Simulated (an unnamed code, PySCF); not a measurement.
This unnamed-code input computes a CCSD(T)/cc-pVDZ energy:

Unnamed-code input:
```yaml
crystal:
  periodic: [false, false, false]
  atoms:
    - {symbol: C, position_ang: [-0.55605097, 0.18033122, 0.03102555]}
    - {symbol: N, position_ang: [0.60071743, -0.32134114, -0.04481058]}
    - {symbol: H, position_ang: [-1.42101256, -0.48252082, -0.00491200]}
    - {symbol: H, position_ang: [-0.76996694, 1.24934935, 0.13218350]}
    - {symbol: H, position_ang: [1.32226330, 0.40057215, 0.00024922]}
basis:
  gaussian:
    orbitals: cc-pVDZ
magnetization: {spin_polarized: false}
correlation: {method: ccsd_t, electrons: outside_noble_gas}
```

### Question
Write an input for the same energy in PySCF and say what it gives.

### Answer

```python
from pyscf import gto, scf, mp, cc as ccmod

mol = gto.M(
    atom='''
    C    -0.55605097    0.18033122    0.03102555
    N     0.60071743   -0.32134114   -0.04481058
    H    -1.42101256   -0.48252082   -0.00491200
    H    -0.76996694    1.24934935    0.13218350
    H     1.32226330    0.40057215    0.00024922
    ''',
    basis='cc-pvdz',
    charge=0,
    spin=0,
    verbose=4,
)

mf = scf.RHF(mol)
mf.conv_tol = 1e-10
mf.max_cycle = 100
mf.kernel()
mp2 = mp.MP2(mf, frozen=2).run()
cc = ccmod.CCSD(mf, frozen=2)
cc.max_cycle = 100
cc.kernel()
et = cc.ccsd_t()
print(f'E(CCSD(T)) = {cc.e_tot + et:.9f}')
```
It gives -94.37400 Eh, and the unnamed code -94.37400 Eh, a difference of 0.00 mEh.
